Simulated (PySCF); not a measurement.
Species: C4H5N.
Bonds: N1–C2 (triple), C2–C3, C3–C4, C4–C5, C3–C5. Hydrogens: H6 on C3; H7, H8 on C4; H9, H10 on C5.

Jobs on this species (10 atoms, 36 electrons) with PySCF (density fitting). Hardware of each: one thread, Intel Xeon 6975P-C (x86_64), no GPU (shared host). The host was shared with other jobs, so the times are rough. Peak memory is the resident size of the whole Python process, interpreter and libraries included.

| level and settings | work | basis functions | SCF cycles | wall time | peak memory |
| --- | --- | --- | --- | --- | --- |
| wB97X-D/pcSseg-2, IEF-PCM chloroform | shieldings, ring-centre shieldings | 250 | ? | ? | ? |
| wB97X-D/pcSseg-2 | shieldings, ring-centre shieldings | 250 | 13 | 19 s | 1.1 GiB |
| PBE0/pcSseg-2 | shieldings, ring-centre shieldings, charges and field gradients, density and orbital grids written | 250 | 14 | 20 s | 1.1 GiB |
| PBE0/pcJ-2 | spin–spin couplings from 10 perturbed nuclei | 375 | 14 | 53 s | 1.3 GiB |
| B97-2/pcJ-2 | spin–spin couplings from 10 perturbed nuclei | 375 | 13 | 46 s | 1.3 GiB |
| B97-2/pcSseg-2 | shieldings, ring-centre shieldings | 250 | 13 | 14 s | 1.1 GiB |
| KT3/pcSseg-2 | shieldings, ring-centre shieldings | 250 | 14 | 21 s | 0.94 GiB |
| PBE0-D3(BJ)/def2-TZVP, grid level 2 | geometry optimisation from a GFN2-xTB start shaken at random | 185 | 55 | 55 s | 0.81 GiB |
| WP04/pcSseg-2, IEF-PCM chloroform | shieldings, ring-centre shieldings | 250 | 14 | 16 s | 1.2 GiB |

**Question.** Fill in the missing figures.

**Answer.** 
- wB97X-D/pcSseg-2, IEF-PCM chloroform; shieldings, ring-centre shieldings: 20 s, 1.1 GiB, 13 SCF cycles

**Question.** What do all jobs in the table cost together?

**Answer.** About 4.4 min; the longest takes about 21 % of that, and about 3.9 times as long as the shortest.
